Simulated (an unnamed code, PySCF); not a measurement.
Species: sulfur difluoride, SF2, charge 0, multiplicity 1. 
Coordinates optimised at B3LYP-D3(BJ)/def2-TZVP (unnamed code):
```xyz
3

F     -1.2130    -0.5047     0.0161
S     -0.0057     0.5532     0.0075
F      1.2232    -0.4788    -0.0294
```


Property: enthalpy of formation at 298 K (from the atomisation energy, B3LYP-D3(BJ)/def2-TZVP harmonic zero-point and thermal terms from PySCF, and the atoms' enthalpies of formation in the G2/97 table; no spin-orbit terms, and no core term in the frozen-core levels), in kcal/mol. Valence correlation only, unless marked. Open shells are spin-unrestricted. Spin-orbit coupling is left out. Non-relativistic. The coupled-cluster limit lacks core correlation, which all-electron functionals hold. CBS marks a two-point X^-3 extrapolation of the correlation energy; Hartree-Fock from the larger set.

```csv
level,program,enthalpy of formation at 298 K (kcal/mol)
PBE/def2-TZVPD,unnamed code,-86.6
TPSS-D4/def2-TZVPD,PySCF + dftd4,-76.8
PBE0/def2-TZVPD,unnamed code,-68.0
PBE0/def2-QZVPP,unnamed code,-69.0
```

**Question.** Estimate the value at CCSD(T)/CBS(cc-pV(T+d)Z,cc-pV(Q+d)Z) as computed with the unnamed code.

**Answer.** -70.6 kcal/mol, so PBE0/def2-QZVPP differs from it by 1.6 kcal/mol.
